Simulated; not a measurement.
**One shape, several levels: doublet [CF3]2+**

Aim: a comparison of 6 runs (U-wB97M-V/STO-3G, UBHLYP/STO-3G, UBLYP/STO-3G, UCAM-B3LYP/STO-3G, UPBE/STO-3G, UCCSD/STO-3G) of doublet [CF3]2+. 

Program for the calculation: unnamed code.

5 further runs of the same task are left out: 5 that didn't finish.

## 1. The system as given

[CF3]2+ has 4 atoms, charge +2, and is taken as a doublet. As SMILES of the parent species, `F[C+](F)F`. The shape is that of a PBE0-D4/def2-TZVP optimisation. That shape belongs to the parent species and isn't relaxed for this state.

Bond lengths: F1–C2 1.230 Å, C2–F3 1.230 Å, C2–F4 1.230 Å. Angles: F1–C2–F3 120.0°, F1–C2–F4 120.0°, F3–C2–F4 120.0°.

## 2. A single-point energy at U-wB97M-V/STO-3G (run 1)

The input, in.yaml:

```yaml
crystal:
  periodic: [false, false, false]
  atoms:
    - {symbol: F, position_ang: [0.698600, -0.114600, 1.005400]}
    - {symbol: C, position_ang: [0.000000, 0.000000, -0.000000]}
    - {symbol: F, position_ang: [-0.609500, -0.973400, -0.439400]}
    - {symbol: F, position_ang: [-0.089000, 1.088000, -0.566000]}
basis:
  gaussian: {orbitals: STO-3G}
total_charge: 2
magnetization: {spin_polarized: true, initial_magnetization: 1}
hamiltonian: {xc: {name: wB97M-V}}
accuracy: high
```

The run is started by

```sh
dft run in.yaml --threads 1 --pin off --max-ram 2610MiB --events-out events.jsonl --progress --plain --runs-dir runs
```

Standard output:

```text
Warning: RAYON_NUM_THREADS=1 ignored (pool sized by the plan → 1); use --threads N
Functional definition: wB97M-V
  name "wB97M-V"
  parameter omega = 0.3/bohr
  parameter cx = 0.15
  parameter cx01 = 1.007
  parameter cx10 = 0.259
  parameter css00 = 0.443
  parameter css04 = -1.437
  parameter css10 = -4.535
  parameter css20 = -3.390
  parameter css43 = 4.278
  parameter cos00 = 1.000
  parameter cos10 = 1.358
  parameter cos20 = 2.924
  parameter cos21 = -8.812
  parameter cos60 = -1.390
  parameter cos61 = 9.142
  parameter b = 6.0
  parameter c = 0.01
  gx(w, u) = 1 - cx + cx01*u + cx10*w
  gss(w, u) = css00 + css04*u^4 + css10*w + css20*w^2 + css43*w^4*u^3
  gos(w, u) = cos00 + cos10*w + (cos20 + cos21*u)*w^2 + (cos60 + cos61*u)*w^6
  exchange = spin_sum(e_x_unif_sr(omega)*gx(b97_w, b97_u_x)) + cx*exact_x_sr(omega) + exact_x_lr(omega)
  correlation = spin_sum(e_c_pw_mod_same_spin*gss(b97_w, b97_u_same))
      + integral(e_c_pw_mod_opposite_spin*gos(b97_w_opposite, b97_u_opposite)) + vv10(b, c)
369 factors; integrals over basis functions are off by at most 3.3e-8 eV
137 factors; integrals over basis functions are off by at most 5.5e-10 eV
mean field evaluation 1: about -9020.9912 eV, gradient 2.6e1 eV
mean field evaluation 2: about -9023.7077 eV, gradient 1.8e1 eV
mean field evaluation 4: about -9025.2214 eV, gradient 2.0e-1 eV
mean field evaluation 8: about -9025.2080 eV, gradient 3.7e-3 eV
mean field evaluation 16: about -9025.2080 eV, gradient 8.2e-4 eV
mean field evaluation 32: about -9025.2080 eV, gradient 1.3e-7 eV
mean field -9025.20803710 eV, -331.6702778575 hartree, gradient 9.9e-8 eV, S^2 0.752923; 4 other end points of the search recorded, 0 dependent functions left out
reference -9025.20803806 eV, -331.6702778931 hartree; 16, 15 occupied and 4, 5 virtual orbitals, 369 factors
Total energy: -9025.20803806 eV, -331.6702778931 hartree
```

Run time: 29 s. Hardware: 1 thread of Arm Neoverse V2, shared host; peak memory 0.46 GiB.

## 3. The energy at UBHLYP/STO-3G (run 2)

The input, job.yaml:

```yaml
crystal:
  periodic: [false, false, false]
  atoms:
    - {symbol: F, position_ang: [0.698600, -0.114600, 1.005400]}
    - {symbol: C, position_ang: [0.000000, 0.000000, -0.000000]}
    - {symbol: F, position_ang: [-0.609500, -0.973400, -0.439400]}
    - {symbol: F, position_ang: [-0.089000, 1.088000, -0.566000]}
basis:
  gaussian:
    orbitals: STO-3G
total_charge: 2
magnetization:
  spin_polarized: true
  initial_magnetization: 1
hamiltonian:
  xc: {name: BHLYP}
accuracy: high
```

The run is started by

```sh
dft run job.yaml --threads 1 --pin off --max-ram 2610MiB --events-out events.jsonl --progress --plain --runs-dir runs
```

Standard output:

```text
Warning: RAYON_NUM_THREADS=1 ignored (pool sized by the plan → 1); use --threads N
Functional definition: BHLYP
  name "BHLYP"
  parameter a = 0.5
  exchange = (1 - a)*b88_x + a*exact_x
  correlation = lyp_c
369 factors; integrals over basis functions are off by at most 3.3e-8 eV
mean field evaluation 1: about -9017.2093 eV, gradient 2.4e1 eV
mean field evaluation 2: about -9019.0405 eV, gradient 1.8e1 eV
mean field evaluation 4: about -9020.7003 eV, gradient 3.3e-1 eV
mean field evaluation 8: about -9020.7643 eV, gradient 9.7e-3 eV
mean field evaluation 16: about -9020.9074 eV, gradient 1.3e-1 eV
mean field evaluation 32: about -9020.9036 eV, gradient 1.0e-1 eV
mean field -9020.90615708 eV, -331.5121866830 hartree, gradient 4.0e-8 eV, S^2 0.754581; 6 other end points of the search recorded, 0 dependent functions left out
reference -9020.90616742 eV, -331.5121870630 hartree; 16, 15 occupied and 4, 5 virtual orbitals, 369 factors
Total energy: -9020.90616742 eV, -331.5121870630 hartree
```

It took 4.5 s on 1 thread of Arm Neoverse V2, shared host; peak memory 0.12 GiB.

Run 3 isn't shown in full; the table further down has it.

## 4. The energy at UCAM-B3LYP/STO-3G (run 4)

The input, job.yaml:

```yaml
crystal:
  periodic: [false, false, false]
  atoms:
    - symbol: F
      position_ang: [0.698600, -0.114600, 1.005400]
    - symbol: C
      position_ang: [0.000000, 0.000000, -0.000000]
    - symbol: F
      position_ang: [-0.609500, -0.973400, -0.439400]
    - symbol: F
      position_ang: [-0.089000, 1.088000, -0.566000]
basis:
  gaussian: {orbitals: STO-3G}
total_charge: 2
magnetization: {spin_polarized: true, initial_magnetization: 1}
hamiltonian: {xc: {name: CAM-B3LYP}}
accuracy: high
```

The run is started by

```sh
dft run job.yaml --threads 1 --pin off --max-ram 2610MiB --events-out events.jsonl --progress --plain --runs-dir runs
```

Standard output:

```text
Warning: RAYON_NUM_THREADS=1 ignored (pool sized by the plan → 1); use --threads N
Functional definition: CAM-B3LYP
  name "CAM-B3LYP"
  parameter alpha = 0.19
  parameter beta = 0.46
  parameter omega = 0.33/bohr
  parameter ac = 0.81
  exchange = (1 - alpha - beta)*b88_x + beta*b88_x_sr(omega) + alpha*exact_x + beta*exact_x_lr(omega)
  correlation = (1 - ac)*vwn5_c + ac*lyp_c
369 factors; integrals over basis functions are off by at most 3.3e-8 eV
146 factors; integrals over basis functions are off by at most 6.3e-10 eV
mean field evaluation 1: about -9017.1077 eV, gradient 2.4e1 eV
mean field evaluation 2: about -9018.6464 eV, gradient 2.1e1 eV
mean field evaluation 4: about -9020.7508 eV, gradient 2.7e-1 eV
mean field evaluation 8: about -9020.7441 eV, gradient 7.0e-3 eV
mean field evaluation 16: about -9020.7441 eV, gradient 5.4e-4 eV
mean field evaluation 32: about -9020.2505 eV, gradient 6.5e0 eV
mean field -9020.74412506 eV, -331.5062321158 hartree, gradient 6.1e-8 eV, S^2 0.753415; 4 other end points of the search recorded, 0 dependent functions left out
reference -9020.74413237 eV, -331.5062323846 hartree; 16, 15 occupied and 4, 5 virtual orbitals, 369 factors
Total energy: -9020.74413237 eV, -331.5062323846 hartree
```

It took 2.9 s on 1 thread of Arm Neoverse V2, shared host; peak memory 0.12 GiB.

Run 5 isn't shown in full; the table further down has it.

## 5. The energy at UCCSD/STO-3G (run 6)

The input, molecule.yaml:

```yaml
crystal:
  periodic: [false, false, false]
  atoms:
    - {symbol: F, position_ang: [0.698600, -0.114600, 1.005400]}
    - {symbol: C, position_ang: [0.000000, 0.000000, -0.000000]}
    - {symbol: F, position_ang: [-0.609500, -0.973400, -0.439400]}
    - {symbol: F, position_ang: [-0.089000, 1.088000, -0.566000]}
basis:
  gaussian: {orbitals: STO-3G}
total_charge: 2
magnetization: {spin_polarized: true, initial_magnetization: 1}
correlation: {method: ccsd, frozen_orbitals: {C: 1, F: 1}}
accuracy: high
scf: {omitted_lower_state_checks: [cluster_reference, increment]}
```

The run is started by

```sh
dft run molecule.yaml --threads 1 --pin off --max-ram 2610MiB --events-out events.jsonl --progress --plain --runs-dir runs
```

Standard output:

```text
Warning: RAYON_NUM_THREADS=1 ignored (pool sized by the plan → 1); use --threads N
Functional definition: HF
  name "HF"
  exchange = exact_x
  correlation = 0
these checks for a lower state are left out or cut short: cluster_reference, increment
369 factors; integrals over basis functions are off by at most 3.3e-8 eV
mean field evaluation 1: about -8983.2945 eV, gradient 2.6e1 eV
mean field evaluation 2: about -8983.3925 eV, gradient 2.6e1 eV
mean field evaluation 4: about -8987.5893 eV, gradient 9.1e-1 eV
mean field evaluation 8: about -8987.5979 eV, gradient 1.3e-1 eV
mean field evaluation 16: about -8989.5860 eV, gradient 6.1e-2 eV
mean field evaluation 32: about -8989.3241 eV, gradient 9.1e-2 eV
mean field evaluation 64: about -8989.5861 eV, gradient 1.5e-6 eV
mean field evaluation 96: about -8987.9242 eV, gradient 1.0e1 eV
mean field -8989.59792070 eV, -330.3616302175 hartree, gradient 2.8e-8 eV, S^2 1.054033; 16 other end points of the search recorded, 0 dependent functions left out
4 core orbitals not correlated: weight in the atoms' cores, before any rotation towards them, 1.000 or more for the frozen orbitals, at most 0.000 for the correlated occupied ones
reference -8989.59792070 eV, -330.3616302175 hartree; 12, 11 occupied and 4, 5 virtual orbitals, 369 factors
second order -3.62707942 eV of doubles, -0.00000000 eV of singles
cycle   1  -4.07051450 eV  change   -4.4e-1 eV  update   1.1e-1
cycle   2  -4.48627705 eV  change   -4.2e-1 eV  update   5.5e-2
cycle   3  -4.75618846 eV  change   -2.7e-1 eV  update   3.9e-2
cycle   4  -4.78595852 eV  change   -3.0e-2 eV  update   1.6e-2
cycle   5  -4.82206180 eV  change   -3.6e-2 eV  update   8.6e-3
cycle   6  -4.83971887 eV  change   -1.8e-2 eV  update   4.1e-3
cycle   7  -4.83714006 eV  change    2.6e-3 eV  update   1.1e-3
cycle   8  -4.83892612 eV  change   -1.8e-3 eV  update   3.6e-4
cycle   9  -4.83924462 eV  change   -3.2e-4 eV  update   1.4e-4
cycle  10  -4.83903045 eV  change    2.1e-4 eV  update   6.4e-5
cycle  11  -4.83904958 eV  change   -1.9e-5 eV  update   2.7e-5
cycle  12  -4.83904791 eV  change    1.7e-6 eV  update   1.2e-5
cycle  13  -4.83905560 eV  change   -7.7e-6 eV  update   4.3e-6
cycle  14  -4.83905551 eV  change    8.2e-8 eV  update   2.0e-6
cycle  15  -4.83905372 eV  change    1.8e-6 eV  update   8.2e-7
cycle  16  -4.83905372 eV  change    3.2e-9 eV  update   5.6e-7
cycle  17  -4.83905353 eV  change    1.9e-7 eV  update   4.5e-7
cycle  18  -4.83905351 eV  change    2.6e-8 eV  update   4.2e-7
cycle  19  -4.83905307 eV  change    4.4e-7 eV  update   4.0e-7
cycle  20  -4.83905285 eV  change    2.2e-7 eV  update   3.7e-7
cycle  21  -4.83905251 eV  change    3.4e-7 eV  update   3.2e-7
cycle  22  -4.83905260 eV  change   -9.5e-8 eV  update   2.2e-7
cycle  23  -4.83905269 eV  change   -8.6e-8 eV  update   1.3e-7
cycle  24  -4.83905281 eV  change   -1.2e-7 eV  update   9.1e-8
cycle  25  -4.83905284 eV  change   -2.4e-8 eV  update   6.3e-8
cycle  26  -4.83905283 eV  change    1.2e-9 eV  update   5.7e-8
cycle  27  -4.83905281 eV  change    2.4e-8 eV  update   5.4e-8
cycle  28  -4.83905277 eV  change    4.2e-8 eV  update   5.2e-8
cycle  29  -4.83905272 eV  change    5.1e-8 eV  update   4.8e-8
cycle  30  -4.83905273 eV  change   -1.6e-8 eV  update   4.2e-8
cycle  31  -4.83905277 eV  change   -3.6e-8 eV  update   3.9e-8
cycle  32  -4.83905281 eV  change   -4.4e-8 eV  update   3.5e-8
cycle  33  -4.83905283 eV  change   -1.6e-8 eV  update   3.3e-8
cycle  34  -4.83905283 eV  change   -2.4e-9 eV  update   3.1e-8
cycle  35  -4.83905282 eV  change    7.1e-9 eV  update   2.8e-8
cycle  36  -4.83905279 eV  change    3.4e-8 eV  update   1.7e-8
cycle  37  -4.83905278 eV  change    7.3e-9 eV  update   9.0e-9
cycle  38  -4.83905278 eV  change    3.4e-9 eV  update   4.8e-9
cycle  39  -4.83905279 eV  change   -4.8e-9 eV  update   2.7e-9
cycle  40  -4.83905279 eV  change   -1.8e-9 eV  update   1.9e-9
cycle  41  -4.83905279 eV  change   -2.7e-9 eV  update   1.4e-9
cycle  42  -4.83905279 eV  change   -1.1e-9 eV  update   1.2e-9
Total energy: -8994.43697349 eV, -330.5394621276 hartree
Checks for a lower state left out: cluster_reference, increment
```

Wall time 0.86 s (1 thread of Arm Neoverse V2, shared host).

## 6. The series

| run | level | frozen core orbitals | energy (Eh) | ⟨S²⟩ | wall time |
| --- | --- | --- | --- | --- | --- |
| 1 | U-wB97M-V/STO-3G | – | -331.670278 | 0.753 | 29 s |
| 2 | UBHLYP/STO-3G | – | -331.512187 | 0.755 | 4.5 s |
| 3 | UBLYP/STO-3G | – | -331.591088 | 0.751 | 2.8 s |
| 4 | UCAM-B3LYP/STO-3G | – | -331.506232 | 0.753 | 2.9 s |
| 5 | UPBE/STO-3G | – | -331.367918 | 0.751 | 2.9 s |
| 6 | UCCSD/STO-3G | 4 | -330.539462 | 1.054 | 0.86 s |

## 7. What came out

| quantity | value |
| --- | --- |
| run 6: total energy | -330.53946 Eh |
| run 6: correlation energy (4 core orbitals frozen) | -177.8 mEh |
| run 6: ⟨S²⟩ of the reference determinant | 1.054 |
| run 6: T1 diagnostic | 0.035 |

In words: Totals of different functionals can't be ranked against each other. In runs 1, 2, 3, 4, 5, 6 the basis is minimal, so the values are rough. Spin contamination of the reference: run 6 ⟨S²⟩ = 1.05. All runs together took 43 s, the longest 29 s.
